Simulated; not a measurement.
One start relaxed at several levels (unnamed code in def2-TZVP; correlated levels with the program's default frozen cores; the program runs unrestricted): NaCl, multiplicity 3.

```xyz
2

Na    -0.6901    -0.6048    -0.6393
Cl     0.6901     0.6048     0.6393
```
Charge 0, spin multiplicity 3.

MP2 started from a stationary point reached with r2SCANh/def2-TZVP; CCSD(T) started from a stationary point reached with r2SCANh/def2-TZVP. Bonds are judged by distance (1.2 times the sum of covalent radii, 1.32 for bridging hydrogen, 1.5 where pieces are held stiffly; atoms across a flat four-ring of two O, N, S or halogen bridges, and doubly bridged s-block atoms, are not joined).

The multiplicity alone is fixed; the levels may sit in different spatial states.

```tsv
level	first stationary point	lowering from it (kcal/mol)	final structure	point group	lowest mode (cm⁻¹)	rough cost (core-s, shared machine)
r2SCANh	shallow minimum of a very loose contact (lowest mode 27 cm⁻¹)	0.0	separated Na + Cl (closest contact Na···Cl 4.4 Å), [Cl].[Na]	C∞v	27	90
CAM-B3LYP	shallow minimum of a very loose contact (lowest mode 14 cm⁻¹)	0.0	separated Na + Cl (closest contact Na···Cl 4.7 Å), [Cl].[Na]	C∞v	14	50
MP2	shallow minimum of a very loose contact (lowest mode 11 cm⁻¹)	0.0	separated Na + Cl (closest contact Na···Cl 5.2 Å), [Cl].[Na]	C∞v	11	30 (from a pre-relaxed start)
CCSD(T)	shallow minimum of a very loose contact (lowest mode 11 cm⁻¹)	0.0	separated Na + Cl (closest contact Na···Cl 5.1 Å), [Cl].[Na]	C∞v	11	2000 (from a pre-relaxed start)
```

Which piece holds the spin is not read from the run. Distances between the pieces and their soft modes are only loosely converged.
r2SCANh: At this level the state lies 95.6 kcal/mol above the end found at multiplicity 1.
r2SCANh: At the end point <S²> = 2.01.
CAM-B3LYP: At this level the state lies 93.3 kcal/mol above the end found at multiplicity 1.
CAM-B3LYP: At the end point <S²> = 2.00.
MP2: At this level the state lies 95.2 kcal/mol above the end found at multiplicity 1.
MP2, CCSD(T): At the end point <S²> of the reference = 2.01.
MP2, CCSD(T): Frozen core orbitals: 6, fewer than the noble-gas cores hold.
CCSD(T): At this level the state lies 91.9 kcal/mol above the end found at multiplicity 1.
